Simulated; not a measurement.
Born–Oppenheimer molecular dynamics of AlFH₂O (5 atoms, charge 0, multiplicity 1). It starts at the highest image of a converged band. Of that band: Neighbouring images differ by up to 1.2 eV, so the band resolves the path poorly. A vibrational analysis at the climbing image gives one clearly imaginary mode, 1260i cm⁻¹: a first-order saddle point.

The calculation used an electronic-structure code, RKS PBE-D4/def2-SVP.

* ensemble: NVE (velocity Verlet)
* time step: 0.5 fs
* steps asked: 200
* starting velocities drawn for: 100 K
* seed: 2503

Frames 2.5 fs apart, positions in Å.

Velocities at 65 fs (Å/ps):

```
Al -13.29 3.98 1.33
H -33.52 -14.63 -17.45
O 16.31 -4.71 -4.35
H -4.31 -4.10 9.88
F 7.15 -0.69 2.17
```

```xyz
5
Properties=species:S:1:pos:R:3 time_fs=65 energy_less_start_eV=-0.636 T=1740
Al -0.702 0.405 0.474
H 2.761 0.322 0.582
O 2.362 -0.465 0.322
H 2.447 -0.175 -0.612
F -0.959 -0.109 -1.108
5
Properties=species:S:1:pos:R:3 time_fs=67.5 energy_less_start_eV=-0.793 T=2136
Al -0.735 0.415 0.478
H 2.724 0.382 0.614
O 2.400 -0.481 0.309
H 2.423 -0.214 -0.618
F -0.941 -0.111 -1.103
5
Properties=species:S:1:pos:R:3 time_fs=70 energy_less_start_eV=-0.644 T=1764
Al -0.767 0.426 0.483
H 2.706 0.465 0.704
O 2.437 -0.496 0.294
H 2.383 -0.288 -0.678
F -0.923 -0.113 -1.099
5
Properties=species:S:1:pos:R:3 time_fs=72.5 energy_less_start_eV=-0.766 T=2069
Al -0.799 0.436 0.489
H 2.644 0.388 0.723
O 2.476 -0.500 0.282
H 2.347 -0.366 -0.699
F -0.905 -0.116 -1.097
5
Properties=species:S:1:pos:R:3 time_fs=75 energy_less_start_eV=-0.557 T=1544
Al -0.830 0.447 0.495
H 2.568 0.281 0.693
O 2.514 -0.504 0.270
H 2.323 -0.424 -0.662
F -0.887 -0.119 -1.096
5
Properties=species:S:1:pos:R:3 time_fs=77.5 energy_less_start_eV=-0.702 T=1905
Al -0.861 0.457 0.502
H 2.503 0.371 0.725
O 2.550 -0.522 0.255
H 2.290 -0.442 -0.659
F -0.868 -0.123 -1.095
5
Properties=species:S:1:pos:R:3 time_fs=80 energy_less_start_eV=-0.563 T=1554
Al -0.892 0.467 0.509
H 2.442 0.420 0.698
O 2.587 -0.540 0.246
H 2.243 -0.421 -0.696
F -0.850 -0.126 -1.094
5
Properties=species:S:1:pos:R:3 time_fs=82.5 energy_less_start_eV=-0.692 T=1875
Al -0.922 0.477 0.514
H 2.402 0.321 0.583
O 2.620 -0.548 0.239
H 2.219 -0.393 -0.666
F -0.831 -0.129 -1.092
5
Properties=species:S:1:pos:R:3 time_fs=85 energy_less_start_eV=-0.489 T=1361
Al -0.953 0.486 0.519
H 2.364 0.275 0.516
O 2.651 -0.557 0.227
H 2.220 -0.402 -0.607
F -0.812 -0.131 -1.088
5
Properties=species:S:1:pos:R:3 time_fs=87.5 energy_less_start_eV=-0.529 T=1463
Al -0.982 0.494 0.522
H 2.321 0.355 0.559
O 2.682 -0.571 0.214
H 2.208 -0.462 -0.639
F -0.793 -0.132 -1.082
5
Properties=species:S:1:pos:R:3 time_fs=90 energy_less_start_eV=-0.545 T=1506
Al -1.012 0.501 0.524
H 2.346 0.326 0.595
O 2.707 -0.576 0.202
H 2.210 -0.560 -0.692
F -0.774 -0.132 -1.073
5
Properties=species:S:1:pos:R:3 time_fs=92.5 energy_less_start_eV=-0.574 T=1577
Al -1.040 0.508 0.523
H 2.423 0.192 0.590
O 2.725 -0.573 0.188
H 2.258 -0.664 -0.667
F -0.755 -0.131 -1.062
```

Of the whole run (100 fs, mean temperature of the second half 1774 K): The conserved energy stayed within 0.87 meV per atom of its start (net change -0.43 meV per atom), so the integration is sound. The kinetic energy rose, since the run started high on the potential surface and went downhill. It ends in pieces (AlF + H2O), so much of that is their flight and rotation, not heat. A run of 0.1 ps of so small a system gives no equilibrium averages. The orbitals stay closed-shell, which can raise the energy where a bond breaks towards radicals; this wasn't checked here.

Time of the run: 3.2 min on 1 thread of Arm Neoverse V1, on a shared host, peak memory 0.091 GiB.
